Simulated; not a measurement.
Rutile PbO2, treated with PBE (plane waves, PAW).

A relaxed, unreconstructed slab of the (101) face has 36 atoms, two equal faces of 31.190 Å² each and an energy of -156461.5449 eV. A bulk cell of 12 atoms with the same orientation and in-plane k mesh has -52154.9653 eV. Energies are extrapolated to zero smearing.

Run with plane-wave cutoff 500 eV, 10×8×1 k mesh (along the axes of the cell as run), Fermi–Dirac smearing 0.05 eV, scalar-relativistic PAW data made under PBE.

Worked out: γ = (E_slab − N E_bulk per atom)/2A = [-156461.5449 − 36 × (-52154.9653/12)]/(2 × 31.190) = 0.0537 eV/Å². With 16.022 J/m² per eV/Å² this is 0.86 J/m², or 1.68 eV per surface cell and face.

The program is a code for electronic structure.
